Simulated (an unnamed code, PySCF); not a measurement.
Gas-phase reaction (SMILES): C[C@H](Cl)CCCl + 4 C (CH4) → 3 CC (C2H6) [ethane] + 2 CCl (CH3Cl) [chloromethane]; bond separation energy.

Geometries: B3LYP-D3(BJ)/def2-TZVP minima from the unnamed code, one conformer each, not searched for the lowest. Valence correlation only, unless marked. Spin-orbit coupling is left out. Non-relativistic. CBS marks a two-point X^-3 extrapolation of the correlation energy; Hartree-Fock from the larger set. The bracket is a focal-point correction in the basis named. Thermal terms are rigid-rotor harmonic-oscillator values from B3LYP-D3(BJ) frequencies (PySCF) at 298.15 K and 1 atm. 1 Eh = 627.5095 kcal/mol.

```json
[
 {"species": "C[C@H](Cl)CCCl", "E, RI-MP2/CBS(cc-pV(T+d)Z,cc-pV(Q+d)Z)+[CCSD(T)-MP2]/cc-pV(T+d)Z (unnamed code) (Eh)": "-1076.59143", "E, wB97M-V/def2-TZVPD (unnamed code) (Eh)": "-1077.60810", "H - E (Eh)": "0.12294", "G - E (Eh)": "0.08175"},
 {"species": "C (CH4)", "E, RI-MP2/CBS(cc-pV(T+d)Z,cc-pV(Q+d)Z)+[CCSD(T)-MP2]/cc-pV(T+d)Z (unnamed code) (Eh)": "-40.46125", "E, wB97M-V/def2-TZVPD (unnamed code) (Eh)": "-40.49098", "H - E (Eh)": "0.04840", "G - E (Eh)": "0.02728"},
 {"species": "CC (C2H6)", "E, RI-MP2/CBS(cc-pV(T+d)Z,cc-pV(Q+d)Z)+[CCSD(T)-MP2]/cc-pV(T+d)Z (unnamed code) (Eh)": "-79.71807", "E, wB97M-V/def2-TZVPD (unnamed code) (Eh)": "-79.79204", "H - E (Eh)": "0.07887", "G - E (Eh)": "0.05302"},
 {"species": "CCl (CH3Cl)", "E, RI-MP2/CBS(cc-pV(T+d)Z,cc-pV(Q+d)Z)+[CCSD(T)-MP2]/cc-pV(T+d)Z (unnamed code) (Eh)": "-499.62820", "E, wB97M-V/def2-TZVPD (unnamed code) (Eh)": "-500.08564", "H - E (Eh)": "0.04161", "G - E (Eh)": "0.01500"}
]
```

Task: Work out ΔE and ΔH, ΔG, ΔS and the equilibrium constant at 298.15 K at the first level, then ΔH at the second.

Result: 
1. ΔE = [3×(-79.71807) + 2×(-499.62820)] - [(-1076.59143) + 4×(-40.46125)] = 0.02582 Eh = 16.2 kcal/mol at RI-MP2/CBS(cc-pV(T+d)Z,cc-pV(Q+d)Z)+[CCSD(T)-MP2]/cc-pV(T+d)Z.
2. The terms H - E add up to 0.00329 Eh, so ΔH = (0.02582 + (0.00329))×627.5095 = 18.3 kcal/mol.
3. The terms G - E add up to -0.00181 Eh, so ΔG = 15.1 kcal/mol, and ΔS = (0.00329 - (-0.00181))×627509.5/298.15 = 10.7 cal/(mol K).
4. log10 K = -ΔG/(RT ln 10) = -11.1, with RT ln 10 = 1.3642 kcal/mol.
5. At wB97M-V/def2-TZVPD the same steps give ΔE = 15.4 and ΔH = 17.5 kcal/mol, a shift of -0.8 from the first level.
6. Tabulated enthalpies of formation (C[C@H](Cl)CCCl -46.6 kcal/mol, CRC Handbook; C (CH4) -17.8 kcal/mol, ATcT 1.112; CC (C2H6) -20.0 kcal/mol, ATcT 1.112; CCl (CH3Cl) -19.7 kcal/mol, ATcT 1.112) give ΔH = 18.4, so the errors are -0.1 and -0.9 kcal/mol; the tables hold anharmonic motion, scalar relativity, and any other conformers, which both levels lack, and core correlation, which the frozen-core level lacks. G2/97 and CRC values are older and not checked against later work.
